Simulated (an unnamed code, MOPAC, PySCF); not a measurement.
Complex: H2O (SMILES O) (first 3 atoms) with CH4 (SMILES C); geometry from B3LYP-D3(BJ)/def2-TZVP, rigid monomers moved along the line of their centres of mass till H3···C4 is 3.84 Å.
(charge 0, multiplicity 1):
```
atom    x (Å)    y (Å)    z (Å)
----  -------  -------  -------
O     -0.1179   0.4764  -0.5500
H      0.7118   0.0254  -0.3627
H     -0.4437   0.7588   0.3109
C      0.0135  -0.2993   3.9766
H      1.0216   0.0147   3.7077
H     -0.6501   0.5656   3.9769
H     -0.3472  -1.0404   3.2645
H      0.0279  -0.7352   4.9742
```

Interaction energies are E(AB) − E(A) − E(B) at the monomers' geometry in the complex; basis-set methods are counterpoise corrected. Rows marked so take none.

Correlated levels freeze the cores. CBS(a, b) extrapolates the correlation energy as X⁻³ and adds the Hartree–Fock energy of set b. Rows in 6-311+G**, 6-31G*, STO-3G carry no dispersion term and start afresh at each structure (6-31G* with six Cartesian d functions). MP2/6-31G* freezes PySCF's default core. The state that AM1, PM6 reach isn't checked.

Codes used: the unnamed code with Gaussian orbitals; MOPAC for AM1, PM6 (differences of heats of formation); PySCF for 6-311+G** rows, 6-31G* rows, STO-3G rows, the dispersion terms.

Other levels give for the interaction energy: PBE/def2-TZVPPD -10.7; B3LYP/def2-TZVPPD -1.8; B3LYP-D3(BJ)/def2-TZVPPD -12.1; wB97M-V/def2-TZVPPD -12.5; CCSD(T)/CBS(aug-cc-pVDZ, aug-cc-pVTZ) -12.9 meV.

Common cheap choices:

| level | interaction energy (meV) | less -12.9 (CCSD(T)/CBS(aug-cc-pVDZ, aug-cc-pVTZ)) |
|---|---|---|
| AM1 | -0.4 | 12.6 |
| PM6 | -6.1 | 6.8 |
| HF/STO-3G (no counterpoise) | -3.1 | 9.9 |
| HF/6-31G* | -5.1 | 7.9 |
| HF/6-31G* (no counterpoise) | -7.2 | 5.7 |
| B3LYP/6-31G* | -3.5 | 9.4 |
| B3LYP/6-311+G** (no counterpoise) | -5.5 | 7.4 |
| MP2/6-31G* (no counterpoise) | -11.2 | 1.7 |
